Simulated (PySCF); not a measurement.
Species: C4H5O2 (doublet state).
Z-matrix (Å and degrees, GFN2-xTB geometry), rows numbered from 1:
```
C 
C   1  1.2978
O   2  1.3176  1  140.01
C   3  1.3700  2  121.92  1    47.20
C   4  1.5010  3  110.14  2   174.51
O   4  1.1998  3  123.07  2    -5.10
H   1  1.0893  2  122.78  3     6.21
H   1  1.0757  2  121.38  3  -176.38
H   5  1.0891  4  108.68  3    99.43
H   5  1.0870  4  109.48  3  -142.60
H   5  1.0856  4  110.63  3   -20.29
```

The hyperfine couplings belong to this conformer and change with its torsions.

As a line formula: `C=[C]OC(C)=O` [radical].

Computed, not measured: PySCF, UKS B3LYP, pcH-1 on C H O, non-relativistic, mean-field spin-orbit, GIAO. Geometry: GFN2-xTB, one conformer, isolated molecule. GFN2-xTB frequencies show an imaginary mode (42i cm⁻¹), so this geometry is no minimum at that level. A GFN2-xTB geometry isn't a minimum of the functional, and hyperfine couplings can be far from their values at a DFT geometry. No stability test was run, so a lower SCF solution isn't excluded.

Break the g tensor into its mass correction, gauge correction and orbital-Zeeman/spin–orbit terms.

```tsv
Δg (ppm)	1	2	3
relativistic mass correction	-189	-189	-189
gauge correction	25	15	-34
orbital Zeeman/spin–orbit	-896	119	1015
total	-1060	-55	792
```

So g = 2.00126, 2.00226, 2.00311 and g_iso = 2.00221; the tensor is rhombic: the two nearest values differ by 46 % of g3 − g1. Axes: g2 points within 10° of the C1–H7 bond.

What effective moment and Curie constant follow for a powder?

With the mean of g² = 4.0089 and S(S+1) = 0.75: μ_eff = √(⟨g²⟩S(S+1)) = 1.734 μB and χT = 0.12505·⟨g²⟩·S(S+1) = 0.376 cm³ K/mol (cgs; spin-Hamiltonian part alone).

At 9.786 GHz, how far is the centre of the isotropic spectrum from where a free electron (g = 2.002319) resonates?

B = hν/(g μB) with μB/h = 13.99624 MHz/mT gives 349.19 mT for the free electron and 349.21 mT at g_iso, 0.02 mT higher.

How much does each term add to the isotropic shift?

The mass correction -189, the orbital-Zeeman/spin–orbit term 79 and the gauge correction 2 ppm, for a total of -108 ppm. The mass correction is the largest in size. The mass correction is the same along every axis, so the anisotropy comes from the other two: their spans along these axes are 59 (gauge) and 1911 ppm (orbital Zeeman/spin–orbit).

In a frozen sample, at which fields do the three g values resonate at 9.5, 34, 94 and 263 GHz (hyperfine left aside), and which band first spreads them over more than twice a line width of 1.0 mT?

```csv
band,GHz,B(g3) mT,B(g2) mT,B(g1) mT,spread mT
X,9.5,338.85,338.99,339.16,0.31
Q,34.0,1212.72,1213.24,1213.85,1.12
W,94.0,3352.83,3354.25,3355.93,3.10
J,263.0,9380.78,9384.75,9389.47,8.68
```

The spread grows in proportion to the frequency. W band is the first where it exceeds 2.0 mT.

Largest spin populations (Mulliken): C2 (+0.92), C1 (-0.13) and H7 (+0.08). C2 is the only atom above +0.15. The positive populations add up to 1.13 and the negative ones to -0.13, together 2S = 1.

The HOMO–LUMO gaps are 5.53 eV among the α and 5.02 eV among the β orbitals.

The PySCF run behind this (11 atoms in its input) took 44 s on one thread of Arm Neoverse N1, with a peak memory of 0.69 GiB. The host was shared with other jobs, which can slow a run.
